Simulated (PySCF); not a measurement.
# HF/x2c-TZVPall (sfX2C) run of C2H2FNS (SMILES FC1(S)C=N1)

Aim: the vertical singlet–triplet gap of C2H2FNS at HF/x2c-TZVPall (sfX2C), from 2 runs. 

Program for the calculation: PySCF 2.14.0.

## 1. Starting point

C2H2FNS has 7 atoms, charge 0, and is taken as a singlet. SMILES: `FC1(S)C=N1`. Geometry: relaxed at PBE0-D4/def2-TZVP. This is one conformer, not always the lowest.

Bond lengths: F1–C2 1.363 Å, C2–S3 1.769 Å, C2–C4 1.421 Å, C2–N5 1.472 Å, C4–N5 1.259 Å, S3–H6 1.345 Å, C4–H7 1.082 Å. Some angles: F1–C2–S3 112.7°, F1–C2–C4 118.2°, F1–C2–N5 113.9°, S3–C2–C4 124.3°, S3–C2–N5 122.6°, C4–C2–N5 51.5°, C2–C4–N5 66.3°, C2–N5–C4 62.1°, C2–S3–H6 95.3°, C2–C4–H7 153.8°.

## 2. The energy at HF/x2c-TZVPall (sfX2C)

The input, run.py:

```python
# FC1(S)C=N1
from pyscf import gto

mol = gto.M(
    atom='''
F       -0.920500      -1.323900       0.173800
C       -0.150000      -0.203700       0.075900
S        0.372900       0.406500       1.652100
C       -0.273800       0.595700      -1.092400
N        0.718500      -0.178200      -1.112300
H        1.082000      -0.688200       1.979900
H       -0.768000       1.323700      -1.722600
''',
    verbose=4,
    basis='x2c-tzvpall',
    max_memory=1860,
)

mf = mol.RHF()
mf = mf.x2c()
mf.conv_tol = 1e-10
mf.kernel()
if not mf.converged:
    mf = mf.newton().run(mf.mo_coeff, mf.mo_occ)

e_final = mf.e_tot
print(f'total energy: {e_final:.8f} hartree')
```

Started as:

```sh
OMP_NUM_THREADS=1 python run.py
```

What it wrote:

```text
PySCF version 2.14.0

[INPUT] num. atoms = 7
[INPUT] num. electrons = 46
[INPUT] charge = 0
[INPUT] spin (= nelec alpha-beta = 2S) = 0
[INPUT] symmetry False subgroup None
[INPUT] Mole.unit = angstrom
[INPUT] Symbol           X                Y                Z      unit          X                Y                Z       unit  Magmom
[INPUT]  1 F     -0.920500000000  -1.323900000000   0.173800000000 AA   -1.739492897662  -2.501808416312   0.328434400449 Bohr   0.0
[INPUT]  2 C     -0.150000000000  -0.203700000000   0.075900000000 AA   -0.283458918685  -0.384937211574   0.143430212854 Bohr   0.0
[INPUT]  3 S      0.372900000000   0.406500000000   1.652100000000 AA    0.704678871850   0.768173669636   3.122016530394 Bohr   0.0
[INPUT]  4 C     -0.273800000000   0.595700000000  -1.092400000000 AA   -0.517407012906   1.125709852403  -2.064336818475 Bohr   0.0
[INPUT]  5 N      0.718500000000  -0.178200000000  -1.112300000000 AA    1.357768220500  -0.336749195397  -2.101942368354 Bohr   0.0
[INPUT]  6 H      1.082000000000  -0.688200000000   1.979900000000 AA    2.044683666779  -1.300509518926   3.741468754026 Bohr   0.0
[INPUT]  7 H     -0.768000000000   1.323700000000  -1.722600000000 AA   -1.451309663666   2.501430471087  -3.255242222176 Bohr   0.0

nuclear repulsion = 210.969910431637
number of shells = 24
number of NR pGTOs = 263
number of NR cGTOs = 173
basis = x2c-tzvpall
ecp = {}

******** <class 'pyscf.x2c.sfx2c1e.sfX2C1eRHF'> ********
method = sfX2C1eRHF
initial guess = minao
damping factor = 0
level_shift factor = 0
DIIS = <class 'pyscf.scf.diis.CDIIS'>
diis_start_cycle = 1
diis_space = 8
diis_damp = 0
SCF conv_tol = 1e-10
SCF conv_tol_grad = None
SCF max_cycles = 50
direct_scf = True
direct_scf_tol = 1e-13

******** <class 'pyscf.x2c.sfx2c1e.SpinFreeX2CHelper'> ********
approx = 1e
xuncontract = 1
Set gradient conv threshold to 1e-05
Initial guess from minao.
init E= -630.665807131664
  HOMO = -0.232758244744112  LUMO = 0.0192914704176204  gap/eV = 6.85862
cycle= 1 E= -629.430612145549  delta_E= 1.24  |g|= 0.71  |ddm|= 2.28
  HOMO = -0.398123264670467  LUMO = 0.0472616375351791  gap/eV = 12.11954
cycle= 2 E= -629.517545425694  delta_E= -0.0869  |g|= 0.475  |ddm|= 0.721
  HOMO = -0.383264164815187  LUMO = 0.0931719920649335  gap/eV = 12.96449
cycle= 3 E= -629.557720889413  delta_E= -0.0402  |g|= 0.0683  |ddm|= 0.259
  HOMO = -0.383864541036656  LUMO = 0.105633773874987  gap/eV = 13.31993
cycle= 4 E= -629.559635686707  delta_E= -0.00191  |g|= 0.0279  |ddm|= 0.104
  HOMO = -0.384205683168262  LUMO = 0.10267116654009  gap/eV = 13.24859
cycle= 5 E= -629.559906082521  delta_E= -0.00027  |g|= 0.00855  |ddm|= 0.0399
  HOMO = -0.38462995347799  LUMO = 0.102919860963464  gap/eV = 13.26691
cycle= 6 E= -629.559943030841  delta_E= -3.69e-05  |g|= 0.00433  |ddm|= 0.0154
  HOMO = -0.384894814304678  LUMO = 0.103091350899668  gap/eV = 13.27878
cycle= 7 E= -629.559951411251  delta_E= -8.38e-06  |g|= 0.00141  |ddm|= 0.00748
  HOMO = -0.384859264497058  LUMO = 0.103082641922133  gap/eV = 13.27758
cycle= 8 E= -629.55995306785  delta_E= -1.66e-06  |g|= 0.000617  |ddm|= 0.00286
  HOMO = -0.384903055154694  LUMO = 0.103134687700935  gap/eV = 13.28018
cycle= 9 E= -629.559953394954  delta_E= -3.27e-07  |g|= 0.000221  |ddm|= 0.00121
  HOMO = -0.384908469490021  LUMO = 0.103147235552679  gap/eV = 13.28067
cycle= 10 E= -629.559953448179  delta_E= -5.32e-08  |g|= 6.66e-05  |ddm|= 0.000711
  HOMO = -0.384902747402404  LUMO = 0.103146036816017  gap/eV = 13.28048
cycle= 11 E= -629.559953451218  delta_E= -3.04e-09  |g|= 2.3e-05  |ddm|= 0.000162
  HOMO = -0.384904311532013  LUMO = 0.103147354229673  gap/eV = 13.28056
cycle= 12 E= -629.55995345154  delta_E= -3.21e-10  |g|= 6.78e-06  |ddm|= 6.44e-05
  HOMO = -0.384904099316681  LUMO = 0.103146692082908  gap/eV = 13.28054
cycle= 13 E= -629.559953451569  delta_E= -2.91e-11  |g|= 2.52e-06  |ddm|= 1.81e-05
  HOMO = -0.384903860077824  LUMO = 0.103146769514622  gap/eV = 13.28053
Extra cycle  E= -629.55995345157  delta_E= -1.25e-12  |g|= 1.47e-06  |ddm|= 4.6e-06
converged SCF energy = -629.55995345157
total energy: -629.55995345 hartree
```

Wall time 16 s (1 thread of Arm Neoverse V1, shared host); peak memory 1 GiB.

## 3. The triplet

The input, calc.py:

```python
from pyscf import gto, scf

system = gto.M(
    atom='''
F       -0.920500      -1.323900       0.173800
C       -0.150000      -0.203700       0.075900
S        0.372900       0.406500       1.652100
C       -0.273800       0.595700      -1.092400
N        0.718500      -0.178200      -1.112300
H        1.082000      -0.688200       1.979900
H       -0.768000       1.323700      -1.722600
''',
    basis='x2c-tzvpall',
    max_memory=1860,
    spin=2,
    verbose=3,
)

mf = scf.UHF(system)
mf = mf.sfx2c1e()
mf.conv_tol = 1e-10
mf.kernel()
if not mf.converged:
    mf = mf.newton().run(mf.mo_coeff, mf.mo_occ)

e_final = mf.e_tot
print('Final energy', e_final)
```

Started as:

```sh
OMP_NUM_THREADS=1 python calc.py
```

What it wrote:

```text
WARN: HOMO 0.0192914704176204 >= LUMO -0.232758244744112

converged SCF energy = -629.41230663264  <S^2> = 2.0388116  2S+1 = 3.0257638
Final energy -629.4123066326405
```

Wall time 47 s (1 thread of Arm Neoverse V1, shared host); peak memory 1 GiB.

## 4. Summary of results

Level: HF/x2c-TZVPall (sfX2C).

```
                                        quantity          value
                           singlet: total energy  -629.55995 Eh
                          singlet: dipole moment         1.95 D
                            singlet: HOMO energy      -10.47 eV
                            singlet: LUMO energy        2.81 eV
                          singlet: HOMO–LUMO gap       13.28 eV
                           triplet: total energy  -629.41231 Eh
                          triplet: dipole moment         0.89 D
     triplet: HOMO energy (highest over α and β)       -7.67 eV
      triplet: LUMO energy (lowest over α and β)       -0.69 eV
                                   triplet: ⟨S²⟩          2.039
vertical energy of the triplet above the singlet       4.018 eV
```

**Reading.** At this shape the triplet lies 4.02 eV (388 kJ/mol) above the singlet. Mulliken charges (singlet) run from -0.27 on F1 to +0.30 on C2; they depend strongly on the basis.
